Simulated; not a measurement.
Be, charge +1, quartet (a state made from the parent by changing its charge; all three electrons have the same spin, so 1s holds only one: a core-excited state far above the doublet ground state).

Here is a job for the program.
Input:
```yaml
crystal:
  periodic: [false, false, false]
  atoms:
    - {symbol: Be, position_ang: [0.00000000, 0.00000000, 0.00000000]}
basis:
  gaussian:
    orbitals: 3-21G.json
hamiltonian:
  xc: pbe
total_charge: 1
magnetization: {spin_polarized: true, initial_magnetization: 3}
```
The basis file holds 3-21G in the JSON format of the Basis Set Exchange.

Problem. Estimate the total energy that the program with PBE/3-21G returns for this input.

Solution. -9.8945 Eh

Problem. Estimate the number of basis functions that PBE/3-21G returns for this input.

Solution. 9
